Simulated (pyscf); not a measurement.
•HN–B(NH₂)–Cl + ammonia (NH₃) -> H₂N–B(NH₂)–NH₂ + Cl atom (Cl•), a concerted two-bond exchange (doublet surface; B–Cl, H–N broken, B–N, H–N formed). Structures and frequencies: ωB97X-D3(BJ)/def2-SVP in PySCF. Energies in kcal/mol from the separated reactants.

Small-basis levels: PySCF, no dispersion term, spherical d functions. Open shells are spin-unrestricted. 

Task: Quick HF/6-31G* single points give ΔE‡ = 35.3 kcal/mol and ΔE = -9.9 kcal/mol. What does ωB97M-D3(BJ)/def2-TZVP give, and how far is the quick result from it?

Result: ωB97M-D3(BJ)/def2-TZVP gives ΔE‡ = 19.9 kcal/mol and ΔE = -9.3 kcal/mol. HF/6-31G* lies 15.4 kcal/mol over it in the barrier and 0.5 kcal/mol under it in the reaction energy, so on this step it does not hold to within 3.0 kcal/mol. ωB97M-D3(BJ)/def2-TZVP has limits of its own. On the reactant side the descent ends in an adduct with a B–N contact, 9.4 kcal/mol under the separated species and 29.2 kcal/mol under the saddle at ωB97X-D3(BJ)/def2-TZVP. On the product side the descent ends in what is likely a three-electron adduct, which functionals tend to overbind, 15.8 kcal/mol under the separated species and 43.8 kcal/mol under the saddle at ωB97X-D3(BJ)/def2-TZVP. What is counted as formed (B–N) is already present as a longer contact in the reactant adduct; forming that adduct is a step of its own. This is the saddle that the search found; another between the same sides may lie lower. Left out: the spin-orbit lowering of Cl.
